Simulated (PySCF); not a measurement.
Lewis adducts of In(H)3. All species are isolated molecules in the gas phase. One relaxed conformer stands for each flexible species; it need not be the lowest. Strings in code marks are SMILES.

All values below come from PBE-D3(BJ)/def2-TZVP // PBE0-D4/def2-SVP (PySCF). All candidates: neutral, multiplicity 1. Excitations are Tamm–Dancoff values on a coarser integration grid. The basis has no diffuse functions, so Rydberg states are missing or too high.

```json
{
  "S1 excitation (TDA)": "6.48 eV",
  "dipole_moment": "1.06 D",
  "HOMO–LUMO gap": "6.40 eV"
}
```

Name which member has these values.
A. `COC`
B. [In(H)3(NCH)]
C. [In(H)3(N(CH3)3)]
D. `CO`

A, `COC`. The others give [In(H)3(N(CH3)3)]: 5.47 eV, 4.23 D, 5.34 eV; [In(H)3(NCH)]: 4.13 eV, 5.37 D, 4.13 eV; `CO`: 6.51 eV, 1.58 D, 6.38 eV
